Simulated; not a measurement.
Start from `COC(N)N` and change one atom or group to get `NCC(N)N`.

PBE0-D4/def2-TZVP geometries, multiplicity 1. Each molecule was computed in one conformer, which needn't be the lowest.

```
                                          property  `COC(N)N`
               HOMO energy (B3LYP/def2-TZVPP) / eV      -6.97
                 LUMO energy (PBE/def2-TZVPP) / eV       0.32
               LUMO energy (B3LYP/def2-TZVPP) / eV       0.79
size of the dipole moment (ωB97M-V/def2-TZVPP) / D       0.25
             LUMO energy (ωB97M-V/def2-TZVPP) / eV       2.54
             HOMO–LUMO gap (B3LYP/def2-TZVPP) / eV       7.76
```

(1) Give the same properties after the change, and the shifts. (An estimate is asked.)

## Answers

(1) The program gave:
```json
{"property": "HOMO energy (B3LYP/def2-TZVPP) / eV", "`NCC(N)N`": "-6.45", "shift": "0.52"}
{"property": "LUMO energy (PBE/def2-TZVPP) / eV", "`NCC(N)N`": "-0.01", "shift": "-0.33"}
{"property": "LUMO energy (B3LYP/def2-TZVPP) / eV", "`NCC(N)N`": "0.44", "shift": "-0.35"}
{"property": "size of the dipole moment (ωB97M-V/def2-TZVPP) / D", "`NCC(N)N`": "2.91", "shift": "2.66"}
{"property": "LUMO energy (ωB97M-V/def2-TZVPP) / eV", "`NCC(N)N`": "2.18", "shift": "-0.36"}
{"property": "HOMO–LUMO gap (B3LYP/def2-TZVPP) / eV", "`NCC(N)N`": "6.88", "shift": "-0.88"}
```

With PBE0 the HOMO rises by 0.55 eV and the LUMO falls by 0.36 eV, so the gap narrows by about 0.91 eV. PBE moves the HOMO by 0.48 eV and ωB97M-V by 0.57 eV. Dipoles are sizes alone; their direction can turn.

B3LYP here is the variant with VWN-RPA as its local correlation; programs differ in this.

Positive LUMOs are unbound, so they and the gaps depend on the basis.

Wall times of runs on species here (13 to 14 atoms): PBE0-D4/def2-TZVPP single point (2 runs), 1.9 to 3.3 s each; wB97M-V/def2-TZVPP single point (2 runs), 6.5 to 12 s each; PBE0-D4/def2-TZVP relaxation (2 runs), 17 to 32 s each. They ran on 4 threads of Arm Neoverse V1 or Intel Xeon Platinum 8488C. The hosts were shared, so the times are rough. The program was a development build.
